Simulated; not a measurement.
Two structures of CH$_{4}$FNOS, singlet, reached by relaxing down either side of one saddle point (PBE0-D4/def2-TZVP). Energies are electronic, without zero-point energy. Computed with an electronic-structure code (basis: def2-TZVPP and def2-QZVPP); correlated methods freeze the cores. Extrapolation: Hartree–Fock as exp(−7.88 √X), correlation as X^−2.97. First:

```xyz
9
angstrom
H -0.9389 0.7684 0.9925
N -0.0639 0.9459 0.5163
C 0.4179 -0.0176 -0.2781
S 1.9564 0.3925 -1.0689
O -0.1338 -1.0929 -0.4593
H -1.4805 -1.1429 0.3841
F -2.1930 -0.8849 0.9722
H 0.4141 1.8188 0.6426
H 2.0218 -0.7872 -1.7015
```

Second:

```tsv
atom	x (Å)	y (Å)	z (Å)
H1	-1.4048	0.3351	1.0757
N2	-0.1068	0.9362	0.5380
C3	0.4265	0.0764	-0.2373
S4	1.9392	0.3283	-1.0887
O5	-0.1342	-1.0960	-0.4623
H6	-0.9715	-1.1315	0.0610
F7	-2.0906	-0.3791	1.1611
H8	0.4033	1.8019	0.6420
H9	1.9388	-0.8714	-1.6896
```

Which bonds change from the first to the second?

CH₃NOS ([NH2][C]([O])[SH]) + HF → CH₃NOS ([NH][C]([OH])[SH]) + HF; bonds formed: H1–F7, O5–H6; bonds broken: H1–N2, H6–F7.

Give the saddle point's structure and its height above each. (Judge from chemistry; the value comes from the calculation.)

Computed: 0.728 eV above the first and 0.196 eV above the second (CCSD(T) at an estimated basis limit (MP2 extrapolated from triple and quadruple zeta, plus CCSD(T) − MP2 in triple zeta)).
H1  (-1.183, 0.420, 0.975)
N2  (-0.142, 0.914, 0.549)
C3  (0.395, 0.039, -0.236)
S4  (1.905, 0.329, -1.066)
O5  (-0.183, -1.100, -0.433)
H6  (-1.060, -1.063, 0.153)
F7  (-1.967, -0.468, 1.037)
H8  (0.320, 1.797, 0.693)
H9  (1.914, -0.868, -1.672)
(Å)

T1 diagnostic: at most 0.015.

Labels in which every atom is bracketed show which atoms are joined, not bond orders.

For scale, one of the runs: CCSD(T)/def2-TZVPP, 222 basis functions, launched by `dft run in.yaml --threads 4 --pin off --events-out ev --progress --plain --max-ram 9574MiB`. Hardware: 4 CPU threads of an Arm Neoverse V1, shared host. Wall time 2.1 min; peak host memory 3.7 GiB.
